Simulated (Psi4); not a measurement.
**C3H2O− (SMILES [O-][C]1C=C1): a first try and a second**

Wanted: a single-point energy of C3H2O−, ROMP2/cc-pVDZ (DKH2, density fitting, density fitting for correlation).

The calculation is run with Psi4 1.11.

### 1 The system as given

C3H2O−: 6 atoms, total charge -1, spin state doublet. SMILES: `[O-][C]1C=C1`. The shape is that of a GFN2-xTB optimisation.

Bond lengths: O1–C2 1.238 Å, C2–C3 1.412 Å, C2–C4 1.410 Å, C3–C4 1.485 Å, C3–H5 1.094 Å, C4–H6 1.093 Å. Angles: O1–C2–C3 148.2°, O1–C2–C4 148.2°, C3–C2–C4 63.5°, C2–C3–C4 58.2°, C2–C4–C3 58.3°, C2–C3–H5 130.6°, C4–C3–H5 131.6°, C2–C4–H6 130.9°, C3–C4–H6 131.9°.

### 2 The input as first written

job.dat reads:

```
memory 1600 MB

molecule system {
  -1 2
  O
  C 1 R2
  C 2 R3 1 A3
  C 2 R4 1 A4 3 D4
  H 3 R5 2 A5 1 D5
  H 4 R6 2 A6 1 D6

  R2 = 1.237894
  R3 = 1.412007
  A3 = 148.23906
  R4 = 1.410311
  A4 = 148.22219
  D4 = 177.15141
  R5 = 1.093809
  A5 = 130.58358
  D5 = -61.82252
  R6 = 1.093363
  A6 = 130.94323
  D6 = 61.51099
  symmetry c1
}

set {
  basis        cc-pVDZ
  reference    rohf
  scf_type     df
  freeze_core  true
  mp2_type     df
  maxiter      2
  relativistic dkh
  dkh_order    2
}

E = energy('mp2')
print_variables()
```

Run with:

```
psi4 job.dat job.out -n 1
```

job.out:

```text
Psi4 1.11 release

Relativistic analytic gradients are not implemented yet, re-routing to finite differences.

   => Loading Basis Set <=

    Name: CC-PVDZ
    Role: ORBITAL
    Keyword: BASIS

         ---------------------------------------------------------
                                   SCF
                             ROHF Reference
                        1 Threads,   1525 MiB Core
         ---------------------------------------------------------

  ==> Geometry <==

    Molecular point group: c1
    Full point group: C1

    Geometry (in Angstrom), charge = -1, multiplicity = 2:

[... 101 lines left out ...]
                           Total Energy        Delta E     RMS |[F,P]|

   @DF-ROHF iter SAD:  -188.79193349479610   -1.88792e+02   0.00000e+00
   @DF-ROHF iter   1:  -189.47141259895434   -6.79479e-01   5.07672e-03 DIIS
   @DF-ROHF iter   2:  -189.55329083399917   -8.18782e-02   2.79187e-03 DIIS

PsiException: Could not converge SCF iterations in 2 iterations.

  Failed to converge.

psi4.driver.p4util.exceptions.SCFConvergenceError: Could not converge SCF iterations in 2 iterations.

Printing out the relevant lines from the Psithon --> Python processed input file:
    core.set_global_option("FREEZE_CORE", "true")
    core.set_global_option("MP2_TYPE", "df")
    core.set_global_option("MAXITER", 2)
    core.set_global_option("RELATIVISTIC", "dkh")
    core.set_global_option("DKH_ORDER", 2)
--> E = energy('mp2')
    print_variables()

!-----------------------------------------------------!
!                                                     !
!  Could not converge SCF iterations in 2 iterations. !
!                                                     !
!-----------------------------------------------------!

    Psi4 run time: 0:00:00.46
```

Run time: 1.5 s. Hardware: 1 thread of Intel Xeon Platinum 8488C (Sapphire Rapids), shared host; peak memory 0.18 GiB.

### 3 Diagnosis

No converged result was reached.

The log says `Could not converge SCF iterations in 2 iterations.`. The fault: the iteration cap is too low for convergence. To mend it: SCF iteration cap at its default in place of 2.

### 4 Second attempt

job.inp reads:

```
memory 1.6 GB

molecule mol {
  -1 2
  O
  C 1 R2
  C 2 R3 1 A3
  C 2 R4 1 A4 3 D4
  H 3 R5 2 A5 1 D5
  H 4 R6 2 A6 1 D6

  R2 = 1.237894
  R3 = 1.412007
  A3 = 148.23906
  R4 = 1.410311
  A4 = 148.22219
  D4 = 177.15141
  R5 = 1.093809
  A5 = 130.58358
  D5 = -61.82252
  R6 = 1.093363
  A6 = 130.94323
  D6 = 61.51099
  symmetry c1
}

set basis cc-pVDZ
set reference rohf
set scf_type df
set freeze_core true
set mp2_type df
set relativistic dkh
set dkh_order 2

energy_value, wavefunction = energy("mp2", return_wfn=True)
```

Run with:

```
psi4 job.inp job.out -n 1
```

job.out:

```text
[...]
  Running in c1 symmetry.
[...]
  Nuclear repulsion =   94.329188623834028
[...]
  Multiplicity = 2
[...]
  Nalpha       = 15
  Nbeta        = 14
[...]
    Number of basis functions: 66
[...]
   @DF-ROHF iter   1:  -189.47141259895434   -6.79479e-01   5.07672e-03 DIIS
[...]
   @DF-ROHF iter  16:  -189.58008216680449   -2.72848e-12   4.83415e-09 DIIS
[...]
    Orbital Energies [Eh]
    ---------------------
    Doubly Occupied:
       1A    -20.309496     2A    -11.106067     3A    -11.006796
       4A    -11.005905     5A     -1.121529     6A     -0.911596
       7A     -0.555936     8A     -0.491134     9A     -0.419789
      10A     -0.344792    11A     -0.319429    12A     -0.233501
      13A     -0.150495    14A     -0.148640
    Singly Occupied:
      15A      0.158123
[...]
  @DF-ROHF Final Energy:  -189.58008216680449
   => Energetics <=
    Nuclear Repulsion Energy =             94.3291886238340282
    One-Electron Energy =                -451.5257975552455036
    Two-Electron Energy =                 167.6165267646070163
    Total Energy =                       -189.5800821668044307
[...]
 Multipole Moments:
 ------------------------------------------------------------------------------------
     Multipole            Electronic (a.u.)      Nuclear  (a.u.)        Total (a.u.)
 ------------------------------------------------------------------------------------
 L = 1.  Multiply by 2.5417464519 to convert [e a0] to [Debye]
 Dipole X            :          0.6886924           -1.2651653           -0.5764730
 Dipole Y            :         -0.0189201            0.0347764            0.0158564
 Dipole Z            :         -2.2946336            2.5683844            0.2737508
 Magnitude           :                                                    0.6383667
[...]
```

Wall time 1.7 s (1 thread of Intel Xeon Platinum 8488C (Sapphire Rapids), shared host); peak memory 0.18 GiB.

### 5 Results

Level: ROMP2/cc-pVDZ (DKH2, density fitting, density fitting for correlation).

```
                                   quantity          value
                               total energy  -190.15585 Eh
correlation energy (4 core orbitals frozen)     -575.8 mEh
```
